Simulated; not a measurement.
Molecule: sum formula SiN2H6, charge 0, multiplicity 1. 
Geometry from a B3LYP-D3(BJ)/def2-TZVP optimisation:
```xyz
9

Si     0.0195    -0.4378    -0.1029
N      1.3660     0.5720    -0.4677
N     -1.3998     0.1869     0.6462
H      0.5367    -1.4591     0.8334
H     -0.4283    -0.9755    -1.4059
H      1.9937     0.8943     0.2518
H      1.3509     1.2078    -1.2495
H     -1.4228     0.4074     1.6293
H     -2.0665     0.7416     0.1328
```


Property: enthalpy of formation at 298 K (from the atomisation energy, B3LYP-D3(BJ)/def2-TZVP harmonic zero-point and thermal terms from the program, and the atoms' enthalpies of formation in the G2/97 table, which holds older values for B and Si; no spin-orbit terms, and no core term in the frozen-core levels), in eV. Cores are frozen in the correlated levels unless marked. Open shells are spin-unrestricted. Spin-orbit coupling is left out. Non-relativistic. The coupled-cluster limit lacks core correlation, which all-electron functionals hold. CBS(X,Y): correlation extrapolated as X^-3; Hartree-Fock from the larger set.

```
level             program  enthalpy of formation at 298 K (eV)
----------------  -------  -----------------------------------
SVWN5/def2-TZVPD  unnamed                                -5.55
```

Estimate the value at CCSD(T)/CBS(cc-pV(T+d)Z,cc-pV(Q+d)Z) as computed with an electronic-structure code.

-1.62 eV, so SVWN5/def2-TZVPD differs from it by -3.93 eV.
